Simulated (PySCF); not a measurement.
carbon tetrachloride (CCl4), SMILES ClC(Cl)(Cl)Cl. Heavy atoms are numbered as in [Cl:1][C:2]([Cl:3])([Cl:4])[Cl:5].

Geometry optimised at ωB97X-D3(BJ)/def2-SVP.

Level of theory: B3LYP/def2-TZVP in PySCF.

ESP charges are fitted to the potential on shells at 1.4 to 2.0 van der Waals radii. Atomic charges (e), one atom of each kind:

| atom | Löwdin | IAO | ESP fit | meta-Löwdin | Mulliken |
|---|---|---|---|---|---|
| Cl1 | 0.35 | 0.00 | 0.11 | -0.01 | -0.03 |
| C2 | -1.42 | -0.01 | -0.45 | 0.06 | 0.11 |

Computed Mayer and Wiberg (Löwdin basis) orders of the bonds:
```tsv
bond	Mayer	Wiberg
Cl1–C2	1.16	1.72
C2–Cl3	1.16	1.72
C2–Cl4	1.16	1.72
C2–Cl5	1.16	1.72
```
